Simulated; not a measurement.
`CC(Cl)CF` + `C=C` → `C=CC(C)Cl` + `CF` at 600 K and 1 bar (formal exchange of groups at a C–C bond).

Gas-phase electronic energies from the program, PBE0-D4/def2-TZVP geometries. CCSD(T)/CBS adds triple-zeta CCSD(T) − MP2 to the extrapolated MP2 energy (def2 sets, frozen cores). This one scheme is used for every species. One conformer a species, not always the lowest.

```
    species  CCSD(T)/CBS energy (Eh)  H − E (kJ/mol)  S (J/(mol·K))
 `CC(Cl)CF`               -677.34151           285.2          404.9
      `C=C`                -78.48111           161.6          257.2
`C=CC(C)Cl`               -616.18658           319.5          413.4
       `CF`               -139.63461           127.6          254.6
```

H − E and S are ideal-gas, rigid-rotor, harmonic terms from PBE0-D4/def2-TZVP, for one conformer and one mirror image of each species. 1 Eh = 2625.50 kJ/mol, R = 8.31446 J/(mol·K).

Problem. By hand: ΔE, ΔH, ΔS and ΔG.

Solution. ΔE = (-616.18658) + (-139.63461) − (-677.34151) − (-78.48111) = 0.00143 Eh = 3.8 kJ/mol. Δ(H − E) = 319.5 + 127.6 − 285.2 − 161.6 = 0.3, so ΔH = 4.1 kJ/mol. ΔS = 413.4 + 254.6 − 404.9 − 257.2 = 5.9 J/(mol·K). ΔG = 4.1 − 600 × (5.9)/1000 = 0.6 kJ/mol.

Problem. By hand: the equilibrium constant, and the temperature at which ΔG would vanish if ΔH and ΔS stayed fixed.

Solution. log₁₀ K = −ΔG/(RT ln 10) = -0.1. ΔG = 0 at ΔH/ΔS = 695 K, though so small a ΔH makes that figure unsure.

TΔS isn't small against ΔH here. The sign of ΔG lies within the doubt. A doubt of 5 kJ/mol in ΔE shifts log₁₀ K by 0.4 here. Other conformers and mirror images would add mixing entropy, several J/(mol·K) or more a flexible species. These are equilibria of isolated gas molecules and say nothing of rates. Largest T1 diagnostic: 0.011 (customary marks: 0.02 for closed shells, 0.045 for open ones).

Wall times of runs on species here (5 to 12 atoms): PBE0-D4/def2-TZVP relaxation (4 runs), 2.9 to 34 s each; PBE0-D4/def2-TZVP vibrational analysis (4 runs), 7.5 s to 3.9 min each. They ran on 2 to 4 threads of various AMD EPYC and Arm Neoverse processors (where recorded). Some hosts were shared with other jobs. The program was a development build.
